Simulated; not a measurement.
A set of related cells and their volume per atom.

Cell A: RhSi (P2₁3), 8 atoms in the cell; this is a cell whose start was taken from, or built on, an entry of a structure database, and that this text hasn't matched to a measured one; spin state with PBE: run without spin, k-point mesh 8×8×8 on the run's own vectors.
```xyz
8
Lattice="4.7181 0.0000 0.0000 0.0000 4.7181 0.0000 0.0000 0.0000 4.7181" Properties=species:S:1:pos:R:3 pbc="T T T"
Si     0.7459     1.6132     3.1049
Si     1.6132     3.1049     0.7459
Si     3.1049     0.7459     1.6132
Si     3.9722     3.9722     3.9722
Rh     3.9979     3.0793     1.6388
Rh     3.0793     1.6388     3.9979
Rh     1.6388     3.9979     3.0793
Rh     0.7202     0.7202     0.7202
```

Cell B: RhSi (Pnma), 8 atoms in the cell; this is a cell whose start was taken from, or built on, an entry of a structure database, and that this text hasn't matched to a measured one; spin state with PBE: run without spin, k-point mesh 12×6×6 on the run's own vectors.
```
CELL_PARAMETERS angstrom
      0.00000    -3.10738     0.00000
     -5.58285     0.00000     0.00000
      0.00000     0.00000    -6.41849
ATOMIC_POSITIONS crystal
  Si 0.75000 0.81523 0.55656
  Si 0.25000 0.18477 0.44344
  Si 0.25000 0.68477 0.05656
  Si 0.75000 0.31523 0.94344
  Rh 0.75000 0.99729 0.20261
  Rh 0.25000 0.00271 0.79739
  Rh 0.25000 0.50271 0.70261
  Rh 0.75000 0.49729 0.29739
```

Plane-wave PAW calculations with the program, its default PAW set. Each column's cells are at rest at that level. The structures are the rest points that the relaxations reached, not proven lowest. The meshes named are those of the closing points.

Values (Å³):

```csv
cell,PBE
A,13.13
B,13.92
```

With PBE the value of B exceeds that of A by 0.79 Å³.
